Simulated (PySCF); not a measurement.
Ionisation of cyanoketene

System: cyanoketene, `N#CC=C=O` (C3HNO). Numbering: `[N:1]#[C:2][CH:3]=[C:4]=[O:5]`

Level of theory: ωB97X-D3(BJ)/ma-def2-TZVP single points in PySCF, grid level 2; every species was optimised with PBE0-D3(BJ)/def2-SVP. The prefix ma- adds one diffuse s and one diffuse p function on all atoms but H. ωB97X-D3(BJ) is ωB97X-V with D3(BJ) in place of VV10. Zero-point and thermal terms (298.15 K, 1 bar) come from unscaled PBE0-D3(BJ)/def2-SVP harmonic frequencies, with soft modes damped to free rotors in the entropy.

Frontier levels of the parent: HOMO -10.19 eV, LUMO 0.06 eV.

Oxidation to the radical cation:
| Item | Value |
| --- | --- |
| Vertical ionisation energy (electronic) | 10.30 eV |
| Adiabatic ionisation energy (with zero-point energy) | 10.10 eV |
| Adiabatic, electronic part | 10.13 eV |
| Vertical gap at the product's structure | 9.93 eV |
| Inner reorganisation energy (four-point) | 369 meV |
| Relaxation of product / of parent | 166 / 203 meV |
| ⟨S²⟩ of the product | 0.782 |
| Largest spin populations | C3 0.53, N1 0.49, C2 -0.18, O5 0.17 |
| Largest changes of atomic charge | N1 0.28, C3 0.26, O5 0.23, C4 0.11 |
| Distances that move most (Å) | C3–C4 1.330 → 1.392; C2–C3 1.415 → 1.380; C4–O5 1.151 → 1.122; N1–C2 1.161 → 1.177 |
| Potential in dichloromethane | 7.64 V absolute, 2.94 V against Fc+/Fc computed at 4.70 V (solvation -26 → -262 kJ/mol) |

Solvents are IEF-PCM continua (electrostatics only, gas-phase structures); absolute potentials refer to an electron at rest in vacuum. Fc+/Fc in dichloromethane, 4.70 V, is ωB97X-D3(BJ)/ma-def2-TZVP on PBE0-D3(BJ)/def2-SVP structures with GFN2-xTB thermal terms. Benchmark calculations put it near 5.0 V in acetonitrile and DMSO, so it is about 0.3 V low, and the value against it can read up to that much too high.

Measured values (NIST Chemistry WebBook, evaluated or the median of agreeing entries): vertical ionisation energy 10.07 eV (computed 10.30, difference 0.23).

Hardware: 1 thread of Arm Neoverse V1, shared with other jobs. Command: `OMP_NUM_THREADS=1 python redox_run.py task.json out`. Structures, frequencies and single points: 3 min.
